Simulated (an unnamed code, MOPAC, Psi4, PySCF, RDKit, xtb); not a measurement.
Noncovalent pair: CH4O (SMILES CO) (first 6 atoms) with CH4O (SMILES CO); geometry from B3LYP-D3(BJ)/def2-TZVP, rigid monomers moved along the line of their centres of mass till O2···H12 is 2.62 Å.
(charge 0, multiplicity 1):
```xyz
12

C      0.3047    -0.5928    -0.1516
O     -0.6332     0.2390     0.5350
H      0.0647    -1.6530    -0.0359
H      1.2762    -0.4058     0.3010
H      0.3547    -0.3419    -1.2145
H     -1.5125     0.0886     0.1731
C      0.5654     0.5281     4.6707
O     -0.1249    -0.5006     3.9879
H      1.4753     0.8413     4.1431
H      0.8567     0.1374     5.6460
H     -0.0609     1.4143     4.8305
H     -0.3751    -0.1716     3.1096
```

| level | interaction energy (kcal/mol) | cost |
|---|---|---|
| MMFF94 | -2.96 | - |
| UFF | -0.38 | - |
| GFN-FF | -3.26 | - |
| AM1 | -1.68 | - |
| PM3 | -1.33 | - |
| PM6 | -2.13 | - |
| PM7 | -3.58 | - |
| GFN1-xTB | -2.73 | - |
| GFN2-xTB | -2.89 | - |
| HF/STO-3G (no counterpoise) | -1.88 | - |
| HF/3-21G (no counterpoise) | -5.37 | - |
| HF/6-31G* | -3.17 | - |
| HF/6-31G* (no counterpoise) | -3.88 | - |
| HF/aug-cc-pVDZ | -2.79 | - |
| PBE/def2-TZVPPD | -3.06 | ×1 |
| PBE-D3(BJ)/def2-TZVPPD | -3.55 | ×1 |
| PBE-D4/def2-TZVPPD | -3.56 | ×1 |
| BP86/6-31G* (no counterpoise) | -3.88 | - |
| r2SCAN-D3(BJ)/def2-TZVPPD | -3.39 | ×1 |
| r2SCAN-D4/def2-TZVPPD | -3.38 | ×1 |
| B3LYP/3-21G (no counterpoise) | -5.99 | - |
| B3LYP/6-31G* | -3.16 | - |
| B3LYP/6-31G* (no counterpoise) | -4.33 | - |
| B3LYP/6-311+G** (no counterpoise) | -3.42 | - |
| B3LYP/def2-TZVPPD | -2.74 | ×1 |
| B3LYP-D3(BJ)/def2-TZVPPD | -3.43 | ×1 |
| B3LYP-D4/def2-TZVPPD | -3.43 | ×1 |
| PBE0/def2-TZVPPD | -3.01 | ×1 |
| PBE0-D3(BJ)/def2-TZVPPD | -3.49 | ×1 |
| PBE0-D4/def2-TZVPPD | -3.49 | ×1 |
| M06-2X/6-31G* (no counterpoise) | -4.35 | - |
| wB97X-V/def2-TZVPPD | -3.42 | ×3 |
| wB97M-V/def2-TZVPPD | -3.35 | ×3 |
| MP2/6-31G* | -3.47 | - |
| MP2/6-31G* (no counterpoise) | -4.74 | - |
| MP2/aug-cc-pVDZ | -3.29 | - |
| SCS-MP2/aug-cc-pVDZ | -3.10 | - |
| CCSD/aug-cc-pVDZ | -3.20 | - |
| CCSD(T)/aug-cc-pVDZ | -3.29 | ×20 |
| SAPT0/jun-cc-pV(D+d)Z | -3.60 | - |

The rows run from -5.99 (B3LYP/3-21G (no counterpoise)) to -0.38 kcal/mol (UFF). In aug-cc-pVDZ the value moves HF -2.79, MP2 -3.29, CCSD -3.20, CCSD(T) -3.29, a shift of -0.50 from HF to CCSD(T). The dispersion term adds -0.49 in PBE-D3(BJ), -0.50 in PBE-D4, -0.68 in B3LYP-D3(BJ). The 5 functionals in def2-TZVPPD without D3 or D4 span 0.67, from wB97X-V to B3LYP.

Interaction energies are E(AB) − E(A) − E(B) at the monomers' geometry in the complex; basis-set methods are counterpoise corrected. Rows marked so take none. RDKit's UFF carries no charges.

Cores are frozen in the correlated methods. Rows in 3-21G, 6-311+G**, 6-31G*, STO-3G carry no dispersion term and start afresh at each structure (6-31G* with six Cartesian d functions). MP2/6-31G* freezes PySCF's default core. The state that AM1, PM3, PM6, PM7 reach isn't checked; PM7 holds dispersion and hydrogen-bond terms.

Run with the unnamed code with Gaussian orbitals; MOPAC for AM1, PM3, PM6, PM7 (differences of heats of formation); Psi4 for SAPT; PySCF for 3-21G rows, 6-311+G** rows, 6-31G* rows, STO-3G rows, the dispersion terms; RDKit for the force fields; xtb for the GFN methods. Values without a source in brackets are computed.

Costs are rough ratios of core time to PBE/def2-TZVPPD (about 11 s over the structures, on one shared machine); a dash marks a level with no comparable run of its own.
